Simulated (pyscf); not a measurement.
PySCF, gas phase, ωB97X-D3(BJ)/def2-SVP geometries.

Q: For H₃Si–AsH–GaH₂ + H₂ -> H₃Si–AsH₂ + GaH₃, a four-centre exchange (singlet surface; As–Ga, H–H broken, As–H, Ga–H formed), PBE/def2-TZVP gives ΔE‡ = 23.9 kcal/mol and ΔE = +14.2 kcal/mol (zero: the separated reactants). In which direction and how far do r²SCAN/def2-TZVP, B3LYP-D3(BJ)/def2-TZVP, ωB97M-D3(BJ)/def2-TZVP move these?

A: r²SCAN: ΔE‡ = 24.8 kcal/mol, ΔE = +15.2 kcal/mol; B3LYP-D3(BJ): ΔE‡ = 27.2 kcal/mol, ΔE = +12.1 kcal/mol; ωB97M-D3(BJ): ΔE‡ = 29.1 kcal/mol, ΔE = +11.2 kcal/mol. PBE's barrier lies under all of them, by 0.9 to 5.2 kcal/mol. Its reaction energy lies among theirs. On the product side the descent ends in a complex, 6.5 kcal/mol under the separated species and 18.7 kcal/mol under the saddle at ωB97X-D3(BJ)/def2-TZVP. At the saddle there is also a short Ga–H contact that neither side keeps. H₃Si–AsH–GaH₂ is sharply bent at As, which brings Ga close to Si; the silicon has no lone pair to donate, so this is no dative Si→Ga bond. One saddle was located; it need not be the lowest between these sides. Elements up to Kr have no core potential and no relativistic terms here.
